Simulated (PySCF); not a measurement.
Method: delta-SCF UKS SCAN, pcX-2 on the ionised atom, pcseg-1 elsewhere, spin-free X2C (PySCF). Geometries: GFN2-xTB; isolated species, one conformer each. Values against the vacuum level.

**Question.** Rank by computed C 1s binding energy, lowest first.
A. C1 in `[cH:1]1[cH:2][p:3][cH:4][cH:5][n:6]1`
B. C1 in `[CH:1]#[C:2][c:3]1[cH:4][s:5][n:6][n:7]1`
C. C2 in `[CH3:1][C:2]([NH2:3])=[O:4]`
D. C1 in `[CH3:1][n:2]1[n:3][cH:4][c:5]([F:6])[n:7]1`

**Answer.** B (290.55 eV), A (291.56 eV), D (292.61 eV), C (293.98 eV).

From the lowest up, the atoms are bonded to: C (triple bond) and H (290.55); N (aromatic in the SMILES), C (aromatic in the SMILES) and H (291.56); N and 3 H (292.61); O (double bond), N and C (293.98).

**Question.** Rank by computed N 1s binding energy, lowest first.
A. Nitrogen in `C(C)(=O)N`
B. Nitrogen in `c1cpccn1`
C. N2 in `[CH3:1][n:2]1[n:3][cH:4][c:5]([F:6])[n:7]1`

**Answer.** B (404.68 eV), A (406.10 eV), C (408.25 eV).

The highest is bonded to 2 N (aromatic in the SMILES) and C, the lowest to 2 C (aromatic in the SMILES); the range is 3.57 eV.

Time and hardware: 4 timed runs behind this (inputs of 9 to 11 atoms) took 12 s to 1.9 min of wall time each, on one thread of Arm Neoverse V1 or Intel Xeon Platinum 8488C (where recorded). Some hosts were shared with other jobs, which can slow a run.
